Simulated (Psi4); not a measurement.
# HSE06/aug-cc-pVDZ run of BH5S (B(H2S)H3), part 2 of 2

Psi4 1.11. The steps go on from the part before.

## Step 3: The distorted shape: energy and gradient at HSE06/aug-cc-pVDZ

The input, calc.inp:

```
memory 1600 MB

molecule {
  B      0.122494    -0.205984    -2.448664
  S      0.134050    -0.231310     1.222430
  H      0.506250     1.037510     1.415020
  H     -1.154430     0.067690     1.414850
  H      1.275054    -0.205724    -2.707194
  H     -0.458136     0.790826    -2.713334
  H     -0.445836    -1.207994    -2.709404
  units angstrom
  symmetry c1
}

set basis aug-cc-pVDZ
set puream true
set e_convergence 1e-09
set d_convergence 1e-08
set scf_type pk
set dft_radial_points 99
set dft_spherical_points 590

result, w = gradient('hse06', return_wfn=True)
oeprop(w, 'LOWDIN_CHARGES', 'MULLIKEN_CHARGES', 'DIPOLE')
```

Started as:

```
$ psi4 calc.inp calc.out -n 1
```

calc.out:

```text
Psi4 1.11 release

gradient() will perform analytic gradient computation.

   => Loading Basis Set <=

    Name: AUG-CC-PVDZ
    Role: ORBITAL
    Keyword: BASIS

         ---------------------------------------------------------
                                   SCF
                              RKS Reference
                        1 Threads,   1525 MiB Core
         ---------------------------------------------------------

  ==> Geometry <==

    Molecular point group: c1
    Full point group: C1

    Geometry (in Angstrom), charge = 0, multiplicity = 1:

       Center              X                  Y                   Z               Mass
    ------------   -----------------  -----------------  -----------------  -----------------
         B            0.010975721310    -0.014875657960    -2.589936870340    11.009305360000
         S            0.022531721310    -0.040201657960     1.081157129660    31.972071174400
         H            0.394731721310     1.228618342040     1.273747129660     1.007825032230
         H           -1.265948278690     0.258798342040     1.273577129660     1.007825032230
         H            1.163535721310    -0.014615657960    -2.848466870340     1.007825032230
         H           -0.569654278690     0.981934342040    -2.854606870340     1.007825032230
         H           -0.557354278690    -1.016885657960    -2.850676870340     1.007825032230

  Running in c1 symmetry.

  Rotational constants: A =      2.26627  B =      0.11817  C =      0.11793 [cm^-1]
  Rotational constants: A =  67941.09618  B =   3542.57212  C =   3535.48652 [MHz]
  Nuclear repulsion =   40.196306602234280

  Charge       = 0
  Multiplicity = 1
  Electrons    = 26
  Nalpha       = 13
  Nbeta        = 13

  ==> Algorithm <==

  SCF Algorithm Type is PK.
  DIIS enabled.
  MOM disabled.
  Fractional occupation disabled.
  Guess Type is SAD.
  Energy threshold   = 1.00e-09
  Density threshold  = 1.00e-08
  Integral threshold = 1.00e-12

  ==> Primary Basis <==

  Basis Set: AUG-CC-PVDZ
    Blend: AUG-CC-PVDZ
    Number of shells: 45
    Number of basis functions: 95
    Number of Cartesian functions: 99
    Spherical Harmonics?: true
    Max angular momentum: 2

  ==> DFT Potential <==

   => LibXC <=

    Version 7.1.2

   => Composite Functional: HSE06 <=

    HSE06 Hyb-GGA Exchange-Correlation Functional

    Deriv               =              1
    GGA                 =           TRUE
    Meta                =          FALSE

    Exchange Hybrid     =           TRUE
    MP2 Hybrid          =          FALSE

   => Exchange Functionals <=

    1.0000   short-range part of the PBE (default w=0 gives PBEh) [omega = 0.1100]
    -0.2500   short-range part of the PBE (default w=0 gives PBEh) [omega = 0.1100]

   => Exact (HF) Exchange <=

    -0.2500            HF,LR [omega = 0.1100]
    0.2500               HF

   => Correlation Functionals <=

    1.0000   Perdew, Burke & Ernzerhof

   => LibXC Density Thresholds  <==

    XC_HYB_GGA_XC_HSE06:  1.00E-15

   => Molecular Quadrature <=

    Radial Scheme          =       TREUTLER
    Pruning Scheme         =           NONE
    Nuclear Scheme         =       TREUTLER

    Blocking Scheme        =         OCTREE
    BS radius alpha        =              1
    Pruning alpha          =              1
    Radial Points          =             99
    Spherical Points       =            590
    Total Points           =         396574
    Total Blocks           =           2886
    Max Points             =            256
    Max Functions          =             95
    Weights Tolerance      =       1.00E-15

  ==> Integral Setup <==

  Using in-core PK algorithm.
   Calculation information:
      Number of atoms:                   7
      Number of AO shells:              45
      Number of primitives:            113
      Number of atomic orbitals:        99
      Number of basis functions:        95

      Integral cutoff                 1.00e-12
      Number of threads:                 1

  Performing in-core PK
  Using 31197240 doubles for integral storage.
  We computed 529393 shell quartets total.
  Whereas there are 536130 unique shell quartets.

  Computing range-separated integrals for PK
  We computed 529393 wK shell quartets total.
  Whereas there are 536130 wK unique shell quartets.

  ==> DiskJK: Disk-Based J/K Matrices <==

    J tasked:                  Yes
    K tasked:                  Yes
    wK tasked:                 Yes
    Omega:               1.100E-01
    Memory [MiB]:              621
    Schwarz Cutoff:          1E-12

  Cached 50.0% of DFT collocation blocks in 0.486 [GiB].

  Minimum eigenvalue in the overlap matrix is 1.1884810226E-04.
  Reciprocal condition number of the overlap matrix is 1.5102067453E-05.
    Using symmetric orthogonalization.

  ==> Pre-Iterations <==

  SCF Guess: Superposition of Atomic Densities via on-the-fly atomic UHF (no occupation information).

   -------------------------
    Irrep   Nso     Nmo
   -------------------------
     A         95      95
   -------------------------
    Total      95      95
   -------------------------

  ==> Iterations <==

                        Total Energy        Delta E     RMS |[F,P]|

   @RKS iter SAD:  -425.12100686689593   -4.25121e+02   0.00000e+00
   @RKS iter   1:  -425.70796532794657   -5.86958e-01   3.95236e-03 DIIS/ADIIS
   @RKS iter   2:  -425.76233358177313   -5.43683e-02   2.92466e-03 DIIS/ADIIS
   @RKS iter   3:  -425.81763146476334   -5.52979e-02   3.49259e-04 DIIS/ADIIS
   @RKS iter   4:  -425.81837847446837   -7.47010e-04   1.03816e-04 DIIS/ADIIS
   @RKS iter   5:  -425.81844624911361   -6.77746e-05   1.48789e-05 DIIS
   @RKS iter   6:  -425.81844772323507   -1.47412e-06   3.00318e-06 DIIS
   @RKS iter   7:  -425.81844777240502   -4.91700e-08   9.08407e-07 DIIS
   @RKS iter   8:  -425.81844777791326   -5.50824e-09   7.78784e-08 DIIS
   @RKS iter   9:  -425.81844777795567   -4.24052e-11   7.37640e-09 DIIS
  Energy and wave function converged.

  ==> Post-Iterations <==

   Electrons on quadrature grid:
      Ntotal   =   26.0000002504 ; deviation = 2.504e-07

    Orbital Energies [Eh]
    ---------------------

    Doubly Occupied:

       1A    -89.056403     2A     -8.017826     3A     -6.782638
       4A     -5.953391     5A     -5.950418     6A     -5.944223
       7A     -0.766836     8A     -0.508883     9A     -0.457740
      10A     -0.381618    11A     -0.333201    12A     -0.332407
      13A     -0.278320

    Virtual:

      14A     -0.083825    15A     -0.024342    16A     -0.006089
      17A      0.017325    18A      0.021427    19A      0.027753
      20A      0.047433    21A      0.051700    22A      0.060549
      23A      0.069153    24A      0.072005    25A      0.073022
      26A      0.102875    27A      0.115095    28A      0.124493
      29A      0.137938    30A      0.139138    31A      0.139799
      32A      0.166496    33A      0.166797    34A      0.176274
      35A      0.222895    36A      0.230730    37A      0.235284
      38A      0.274365    39A      0.275656    40A      0.300293
      41A      0.302956    42A      0.328302    43A      0.331767
      44A      0.351311    45A      0.357197    46A      0.365335
      47A      0.393062    48A      0.398272    49A      0.417632
      50A      0.431404    51A      0.434899    52A      0.440697
      53A      0.460146    54A      0.491288    55A      0.492231
      56A      0.504582    57A      0.543894    58A      0.638627
      59A      0.660454    60A      0.662544    61A      0.697376
      62A      0.699541    63A      0.744304    64A      0.755181
      65A      0.862350    66A      0.899641    67A      0.905018
      68A      0.939728    69A      0.952920    70A      0.958267
      71A      0.960400    72A      0.967115    73A      1.018947
      74A      1.040535    75A      1.082603    76A      1.141870
      77A      1.154877    78A      1.403969    79A      1.475170
      80A      1.481692    81A      1.573868    82A      1.583566
      83A      1.590160    84A      1.659189    85A      1.748318
      86A      1.812738    87A      1.823227    88A      1.882700
      89A      2.085340    90A      2.138209    91A      2.162269
      92A      2.164090    93A      2.283833    94A      2.287748
      95A      2.349634

    Final Occupation by Irrep:
              A
    DOCC [    13 ]
    NA   [    13 ]
    NB   [    13 ]

  @RKS Final Energy:  -425.81844777795567

   => Energetics <=

    Nuclear Repulsion Energy =             40.1963066022342801
    One-Electron Energy =                -665.2650910504119111
    Two-Electron Energy =                 223.3568537209833380
    DFT Exchange-Correlation Energy =     -24.1065170507613580
    Empirical Dispersion Energy =           0.0000000000000000
    VV10 Nonlocal Energy =                  0.0000000000000000
    Total Energy =                       -425.8184477779556687

Computation Completed

Properties will be evaluated at   0.000000,   0.000000,   0.000000 [a0]

Properties computed using the SCF density matrix

 Multipole Moments:

 ------------------------------------------------------------------------------------
     Multipole            Electronic (a.u.)      Nuclear  (a.u.)        Total (a.u.)
 ------------------------------------------------------------------------------------

 L = 1.  Multiply by 2.5417464519 to convert [e a0] to [Debye]
 Dipole X            :          0.5812336           -0.7923683           -0.2111347
 Dipole Y            :         -1.0005450            1.3610656            0.3605206
 Dipole Z            :          3.6889531           -3.1324037            0.5565494
 Magnitude           :                                                    0.6959168

 ------------------------------------------------------------------------------------

	total time  =         56 seconds =       0.93 minutes

         ------------------------------------------------------------
                                   SCF GRAD
         ------------------------------------------------------------

  ==> Geometry <==

    Molecular point group: c1
    Full point group: C1

    Geometry (in Angstrom), charge = 0, multiplicity = 1:

       Center              X                  Y                   Z               Mass
    ------------   -----------------  -----------------  -----------------  -----------------
         B            0.010975721310    -0.014875657960    -2.589936870340    11.009305360000
         S            0.022531721310    -0.040201657960     1.081157129660    31.972071174400
         H            0.394731721310     1.228618342040     1.273747129660     1.007825032230
         H           -1.265948278690     0.258798342040     1.273577129660     1.007825032230
         H            1.163535721310    -0.014615657960    -2.848466870340     1.007825032230
         H           -0.569654278690     0.981934342040    -2.854606870340     1.007825032230
         H           -0.557354278690    -1.016885657960    -2.850676870340     1.007825032230

  Nuclear repulsion =   40.196306602234280

  ==> Basis Set <==

  Basis Set: AUG-CC-PVDZ
    Blend: AUG-CC-PVDZ
    Number of shells: 45
    Number of basis functions: 95
    Number of Cartesian functions: 99
    Spherical Harmonics?: true
    Max angular momentum: 2

  ==> DirectJKGrad: Integral-Direct SCF Gradients <==

    Gradient:                    1
    J tasked:                  Yes
    K tasked:                  Yes
    wK tasked:                 Yes
    Omega:               1.100E-01
    Integrals threads:           1
    Schwarz Cutoff:          1E-12

  ==> DFT Potential <==

   => LibXC <=

    Version 7.1.2

   => Composite Functional: HSE06 <=

    HSE06 Hyb-GGA Exchange-Correlation Functional

    Deriv               =              1
    GGA                 =           TRUE
    Meta                =          FALSE

    Exchange Hybrid     =           TRUE
    MP2 Hybrid          =          FALSE

   => Exchange Functionals <=

    1.0000   short-range part of the PBE (default w=0 gives PBEh) [omega = 0.1100]
    -0.2500   short-range part of the PBE (default w=0 gives PBEh) [omega = 0.1100]

   => Exact (HF) Exchange <=

    -0.2500            HF,LR [omega = 0.1100]
    0.2500               HF

   => Correlation Functionals <=

    1.0000   Perdew, Burke & Ernzerhof

   => LibXC Density Thresholds  <==

    XC_HYB_GGA_XC_HSE06:  1.00E-15

   => Molecular Quadrature <=

    Radial Scheme          =       TREUTLER
    Pruning Scheme         =           NONE
    Nuclear Scheme         =       TREUTLER

    Blocking Scheme        =         OCTREE
    BS radius alpha        =              1
    Pruning alpha          =              1
    Radial Points          =             99
    Spherical Points       =            590
    Total Points           =         396574
    Total Blocks           =           2886
    Max Points             =            256
    Max Functions          =             95
    Weights Tolerance      =       1.00E-15

  -Total Gradient:
     Atom            X                  Y                   Z
    ------   -----------------  -----------------  -----------------
       1        0.000208639926    -0.000494048909     0.043880901574
       2       -0.006172684824     0.010885490619     0.006172826117
       3       -0.003292332779    -0.009195921397    -0.001046923081
       4        0.009406873774    -0.001597565269    -0.001009867680
       5       -0.015806412284    -0.000435549251    -0.015960010003
       6        0.007431658529    -0.012759238928    -0.016115907491
       7        0.008216136890     0.013610575565    -0.015920722863

	total time  =         28 seconds =       0.47 minutes

Properties will be evaluated at   0.000000,   0.000000,   0.000000 [a0]
OEProp: No title given, name of density matrix used for the following properties is 'SCF density'

 Multipole Moments:

 ------------------------------------------------------------------------------------
     Multipole            Electronic (a.u.)      Nuclear  (a.u.)        Total (a.u.)
 ------------------------------------------------------------------------------------

 L = 1.  Multiply by 2.5417464519 to convert [e a0] to [Debye]
 Dipole X            :          0.5812336           -0.7923683           -0.2111347
 Dipole Y            :         -1.0005450            1.3610656            0.3605206
 Dipole Z            :          3.6889531           -3.1324037            0.5565494
 Magnitude           :                                                    0.6959168

 ------------------------------------------------------------------------------------
  Mulliken Charges: (a.u.)
   Center  Symbol    Alpha    Beta     Spin     Total
       1     B     3.42318  3.42318  0.00000 -1.84636
       2     S     8.07648  8.07648  0.00000 -0.15296
       3     H     0.45939  0.45939  0.00000  0.08123
       4     H     0.45909  0.45909  0.00000  0.08182
       5     H     0.19207  0.19207  0.00000  0.61585
       6     H     0.19784  0.19784  0.00000  0.60431
       7     H     0.19195  0.19195  0.00000  0.61611

   Total alpha = 13.00000, Total beta = 13.00000, Total charge =  0.00000

  Lowdin Charges: (a.u.)
   Center  Symbol    Alpha    Beta     Spin     Total
       1     B     2.38225  2.38225  0.00000  0.23549
       2     S     7.70137  7.70137  0.00000  0.59726
       3     H     0.62696  0.62696  0.00000 -0.25391
       4     H     0.62674  0.62674  0.00000 -0.25347
       5     H     0.55433  0.55433  0.00000 -0.10867
       6     H     0.55398  0.55398  0.00000 -0.10796
       7     H     0.55437  0.55437  0.00000 -0.10873

  Total alpha = 13.00000, Total beta = 13.00000, Total charge =  0.00000

    Psi4 run time: 0:01:24.11
```

Wall time 86 s (1 thread of Intel Xeon Platinum 8488C (Sapphire Rapids), shared host); peak memory 1.1 GiB.

## Step 4: Outcome

This closing draws on all 2 parts.

Level: HSE06/aug-cc-pVDZ.

| quantity | value |
| --- | --- |
| first shape: total energy | -425.85496 Eh |
| first shape: dipole moment | 3.74 D |
| first shape: HOMO energy | -7.97 eV |
| first shape: LUMO energy | -1.02 eV |
| first shape: HOMO–LUMO gap | 6.95 eV |
| distorted shape: total energy | -425.81845 Eh |
| distorted shape: dipole moment | 1.77 D |
| distorted shape: HOMO energy | -7.57 eV |
| distorted shape: LUMO energy | -2.28 eV |
| distorted shape: HOMO–LUMO gap | 5.29 eV |
| distorted shape: largest force on an atom | 2.257 eV/Å |
| energy change with the B1–S2 bond stretched from 2.040 to 3.671 Å | 0.994 eV |

What this shows: With the B1–S2 bond stretched from 2.040 to 3.671 Å the energy rises by 0.99 eV (22.9 kcal/mol). The first shape isn't relaxed at this level, so the change isn't measured from a minimum. Mulliken charges (distorted shape) run from -1.85 on B1 to +0.62 on H7; in a basis this large or diffuse they mean little.
